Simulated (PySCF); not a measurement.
Species: C3H5FO.
Bonds: F1–C2, C2–C3, C3–O4, O4–C5, C2–C5. Hydrogens: H6 on C2; H7, H8 on C3; H9, H10 on C5.

The calculation used EOM-IP-CCSD/aug-cc-pVDZ in PySCF, restricted Hartree–Fock reference, frozen core, non-relativistic, gas phase, PBE0-D3(BJ)/def2-SVP geometry.

Hartree–Fock orbital energies give these Koopmans values (eV): HOMO 11.64, HOMO-1 12.91, HOMO-2 13.19, HOMO-3 15.56, HOMO-4 16.26, HOMO-5 16.37, HOMO-6 17.78, HOMO-7 19.03.

Question: What vertical ionisation energies does EOM-IP-CCSD give?

Answer: 
| leading hole (HF orbital) | Koopmans (eV) | EOM-IP-CCSD (eV) | change (eV) | one-hole share |
| --- | --- | --- | --- | --- |
| HOMO | 11.64 | 10.01 | -1.63 | 0.95 |
| HOMO-2 | 13.19 | 11.62 | -1.57 | 0.95 |
| HOMO-1 | 12.91 | 11.77 | -1.14 | 0.96 |
| HOMO-4 | 16.26 | 14.33 | -1.93 | 0.95 |
| HOMO-3 | 15.56 | 14.58 | -0.98 | 0.96 |
| HOMO-5 | 16.37 | 14.81 | -1.56 | 0.95 |
| HOMO-6 | 17.78 | 15.64 | -2.14 | 0.95 |
| HOMO-7 | 19.03 | 16.77 | -2.26 | 0.94 |

Question: Does the order of the lines follow the orbital energies?

Answer: No: the HOMO-2 hole (11.62 eV) falls below the HOMO-1 hole (11.77 eV); the HOMO-4 hole (14.33 eV) falls below the HOMO-3 hole (14.58 eV). The corrections run from -2.26 to -0.98 eV, with a mean of -1.65 eV over the 8 lines; no line lies above its Koopmans value.

Question: At what kinetic energies would He II light (40.81 eV) eject these electrons?

Answer: 30.80 eV (HOMO), 29.19 eV (HOMO-2), 29.04 eV (HOMO-1), 26.48 eV (HOMO-4), 26.23 eV (HOMO-3), 26.00 eV (HOMO-5), 25.17 eV (HOMO-6), 24.04 eV (HOMO-7).

Question: What total energy has the lowest final state, and which wavelength reaches it?

Answer: E(CCSD) + ionisation energy = -291.66041 + 0.36786 = -291.29255 Eh, at the geometry of the initial state. The threshold wavelength is 1239.84 eV nm/10.01 eV = 123.9 nm.

One root was sought for each valence orbital with −ε under 21 eV, eight at most, so deeper holes and satellites are missing; no vibrational structure.

One conformer stands for the species.

Time and hardware: the PySCF run behind this (10 atoms in its input) took 6.5 min of wall time on one thread of Arm Neoverse V1, with a peak memory of 2.9 GiB. The host was shared with other jobs.
